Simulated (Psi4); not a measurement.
**MP3/6-31G(d) (spherical functions) run of C2HCl3 (trichloroethylene)**

What is the vertical ionisation energy of C2HCl3 (trichloroethylene) at MP3/6-31G* (spherical functions)? 

The calculation is run with Psi4 1.11.

### 1 The molecule

C2HCl3: 6 atoms, total charge 0, spin state singlet. SMILES: `ClC=C(Cl)Cl`. The shape is that of a PBE0-D4/def2-TZVP optimisation.

Bond lengths: Cl1–C2 1.701 Å, C2–C3 1.329 Å, C3–Cl4 1.702 Å, C3–Cl5 1.714 Å, C2–H6 1.081 Å. Angles: Cl1–C2–C3 123.8°, C2–C3–Cl4 124.1°, C2–C3–Cl5 120.1°, Cl4–C3–Cl5 115.8°, Cl1–C2–H6 115.6°, C3–C2–H6 120.6°.

### 2 A single-point energy at MP3/6-31G(d) (spherical functions)

The input, job.py:

```python
import psi4

psi4.set_memory(2200000000)
psi4.set_num_threads(1)
psi4.set_output_file('psi4.out', False)

mol = psi4.geometry("""
Cl    -0.086050    -1.850510     1.071670
C      0.267110    -0.248280     0.621290
C     -0.168550     0.318890    -0.498910
Cl    -1.143180    -0.468680    -1.650530
Cl     0.246250     1.942420    -0.857320
H      0.884420     0.306170     1.313800
units angstrom
symmetry c1
""")

psi4.set_options({
    'basis': '6-31G*',
    'puream': True,
    'e_convergence': 1e-09,
    'd_convergence': 1e-08,
    'scf_type': 'pk',
    'num_frozen_docc': 17,
    'mp_type': 'conv',
})

energy_value, wavefunction = psi4.energy('mp3', molecule=mol, return_wfn=True)
print(f'mp3 energy: {energy_value:.10f} Eh')
for k, v in sorted(psi4.core.scalar_variables().items()):
    print(f'{k:45s} {v:18.10f}')
```

Command:

```console
$ python job.py
```

psi4.out:

```text
[...]
  Running in c1 symmetry.
[...]
  Nuclear repulsion =  319.881880798963266
[...]
  Multiplicity = 1
[...]
  Nalpha       = 32
  Nbeta        = 32
[...]
    Number of basis functions: 84
[...]
   @RHF iter   1: -1454.66094896728305   -3.23093e-03   3.21859e-03 ADIIS/DIIS
[...]
   @RHF iter  12: -1454.71308268691951   -2.04636e-12   3.82598e-09 DIIS
[...]
    Orbital Energies [Eh]
    ---------------------
    Doubly Occupied:
       1A   -104.853542     2A   -104.852570     3A   -104.846045
       4A    -11.376848     5A    -11.327395     6A    -10.592873
       7A    -10.591992     8A    -10.585502     9A     -8.061575
      10A     -8.060710    11A     -8.057833    12A     -8.057732
      13A     -8.056883    14A     -8.056881    15A     -8.054203
      16A     -8.050542    17A     -8.050513    18A     -1.248265
      19A     -1.168530    20A     -1.126990    21A     -0.994862
      22A     -0.778080    23A     -0.686536    24A     -0.653030
      25A     -0.593433    26A     -0.571292    27A     -0.511039
      28A     -0.501491    29A     -0.486021    30A     -0.480588
      31A     -0.460375    32A     -0.365919
[...]
  @RHF Final Energy: -1454.71308268691951
   => Energetics <=
    Nuclear Repulsion Energy =            319.8818807989632660
    One-Electron Energy =               -2644.8697455103688299
    Two-Electron Energy =                 870.2747820244860577
    Total Energy =                      -1454.7130826869195062
[...]
 Multipole Moments:
 ------------------------------------------------------------------------------------
     Multipole            Electronic (a.u.)      Nuclear  (a.u.)        Total (a.u.)
 ------------------------------------------------------------------------------------
 L = 1.  Multiply by 2.5417464519 to convert [e a0] to [Debye]
 Dipole X            :         -1.0266694            1.2792536            0.2525842
 Dipole Y            :         -0.2758291            0.4645847            0.1887556
 Dipole Z            :         -1.5775631            1.8860095            0.3084464
 Magnitude           :                                                    0.4410971
[...]
	SCS-MP2 Total Energy (a.u.)        : -1455.33310309729586
	SOS-MP2 Total Energy (a.u.)        : -1455.32270879257408
[...]
	SOS-PI-MP2 Total Energy (a.u.)     : -1455.36960310839368
[...]
	MP2 Total Energy (a.u.)            : -1455.35389170673966
[...]
	SCS-MP3 Total Energy (a.u.)        : -1455.34280651972495
[...]
	MP3 Total Energy (a.u.)            : -1455.39270539645622
[...]
```

Wall time 5.1 s (1 thread of Intel Xeon 6975P-C (Granite Rapids), shared host); peak memory 0.46 GiB.

### 3 The doublet cation at the same level

The input, c2hcl3.xyz:

```xyz
6
C2HCl3
Cl    -0.086050    -1.850510     1.071670
C      0.267110    -0.248280     0.621290
C     -0.168550     0.318890    -0.498910
Cl    -1.143180    -0.468680    -1.650530
Cl     0.246250     1.942420    -0.857320
H      0.884420     0.306170     1.313800
```

The input, c2hcl3_ase.py:

```python
import numpy as np
from ase.calculators.psi4 import Psi4
from ase.io import read

atoms = read('c2hcl3.xyz')
calc = Psi4(atoms=atoms, method='mp3', basis='6-31G*', memory='2200MB', num_threads=1, charge=1, multiplicity=2, label='psi4-calc', reference='uhf')
calc.psi4.set_options({'puream': True, 'e_convergence': 1e-09, 'd_convergence': 1e-08, 'scf_type': 'pk', 'num_frozen_docc': 17, 'maxiter': 100, 'mp_type': 'conv'})
atoms.calc = calc

print(f'energy: {atoms.get_potential_energy():.6f} eV')
```

Command:

```console
$ python c2hcl3_ase.py
```

psi4-calc.dat:

```text
[...]
  Running in c1 symmetry.
[...]
  Nuclear repulsion =  319.881880798963266
[...]
  Multiplicity = 2
[...]
  Nalpha       = 32
  Nbeta        = 31
[...]
    Number of basis functions: 84
[...]
   @UHF iter   1: -1454.28139319197157    3.76325e-01   4.58964e-03 DIIS/ADIIS
[...]
   @UHF iter  18: -1454.38449266842122   -2.04636e-12   7.04972e-09 DIIS
[...]
   @S^2 Observed:                7.576285826E-01
[...]
    Orbital Energies [Eh]
    ---------------------
    Alpha Occupied:
       1A   -105.086463     2A   -105.085084     3A   -105.084392
       4A    -11.665582     5A    -11.612341     6A    -10.823886
       7A    -10.822726     8A    -10.821710     9A     -8.291408
      10A     -8.291064    11A     -8.290359    12A     -8.289916
      13A     -8.289579    14A     -8.288886    15A     -8.287620
      16A     -8.286492    17A     -8.285381    18A     -1.510036
      19A     -1.407285    20A     -1.357314    21A     -1.265999
      22A     -1.026262    23A     -0.932487    24A     -0.896184
      25A     -0.860015    26A     -0.803077    27A     -0.746058
      28A     -0.723191    29A     -0.709015    30A     -0.702271
      31A     -0.678567    32A     -0.630938
[...]
  @UHF Final Energy: -1454.38449266842122
   => Energetics <=
    Nuclear Repulsion Energy =            319.8818807989632660
    One-Electron Energy =               -2629.8312921229289714
    Two-Electron Energy =                 855.5649186555447159
    Total Energy =                      -1454.3844926684209895
  UHF NO Occupations:
  HONO-2 :   30  A 1.9992878
  HONO-1 :   31  A 1.9988344
[...]
 Multipole Moments:
 ------------------------------------------------------------------------------------
     Multipole            Electronic (a.u.)      Nuclear  (a.u.)        Total (a.u.)
 ------------------------------------------------------------------------------------
 L = 1.  Multiply by 2.5417464519 to convert [e a0] to [Debye]
 Dipole X            :         -0.8225657            1.2792536            0.4566880
 Dipole Y            :         -0.2678368            0.4645847            0.1967479
 Dipole Z            :         -1.2330769            1.8860095            0.6529327
 Magnitude           :                                                    0.8207281
[...]
	SCS-MP2 Total Energy (a.u.)        : -1454.98490918338416
	SOS-MP2 Total Energy (a.u.)        : -1454.97384074238789
[...]
	SOS-PI-MP2 Total Energy (a.u.)     : -1455.01917520961615
[...]
	MP2 Total Energy (a.u.)            : -1455.00704606537647
[...]
	SCS-MP3 Total Energy (a.u.)        : -1454.99457530357131
[...]
	MP3 Total Energy (a.u.)            : -1455.04571054612552
[...]
```

The script printed:

```text
energy: -39593.810513 eV
```

Wall time 7.5 s (1 thread of Intel Xeon 6975P-C (Granite Rapids), shared host); peak memory 0.47 GiB.

### 4 Results

At MP3/6-31G* (spherical functions), 17 core orbitals frozen:

| quantity | value |
| --- | --- |
| singlet C2HCl3: total energy | -1455.39271 Eh |
| singlet C2HCl3: HOMO energy (Hartree–Fock orbitals) | -9.96 eV |
| singlet C2HCl3: LUMO energy (Hartree–Fock orbitals) | 3.36 eV |
| singlet C2HCl3: HOMO–LUMO gap (Hartree–Fock orbitals) | 13.31 eV |
| singlet C2HCl3: correlation energy (17 core orbitals frozen) | -679.6 mEh |
| doublet cation: total energy | -1455.04571 Eh |
| doublet cation: HOMO energy (Hartree–Fock orbitals) (highest over α and β) | -17.17 eV |
| doublet cation: LUMO energy (Hartree–Fock orbitals) (lowest over α and β) | -7.84 eV |
| doublet cation: correlation energy (17 core orbitals frozen) | -661.2 mEh |
| doublet cation: ⟨S²⟩ of the reference determinant | 0.758 |
| vertical ionisation energy (to the doublet cation) | 9.442 eV |

In words: The vertical ionisation energy comes to 9.44 eV (218 kcal/mol).
